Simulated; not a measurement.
Zinc-blende AlAs was calculated with r²SCAN+rVV10 (plane waves, PAW).

Settings: plane-wave cutoff 600 eV, 10×10×10 k mesh, scalar-relativistic PAW data made under PBE.

Computed at the level's own relaxed cell.

Hill averages of the elastic tensor: K = 77.5 GPa, G = 44.6 GPa. Volume 22.719 Å³/atom, mean atomic mass 50.952 u.

### Question
Work out the density, the sound velocities of a polycrystal and the elastic Debye temperature at this level.

### Answer
ρ = 1.66054 × 50.952/22.719 = 3.724 g/cm³. v_l = √[(K + 4G/3)/ρ] = 6.065 km/s and v_t = √(G/ρ) = 3.461 km/s. The mean follows from 3/v_m³ = 1/v_l³ + 2/v_t³: v_m = 3.846 km/s. Θ_D = (ħ/k_B) v_m (6π²/V)^(1/3) = 76.38 K Å s/km × 3.846 × 1.3762 Å⁻¹ = 404 K, counting all atoms of the cell.
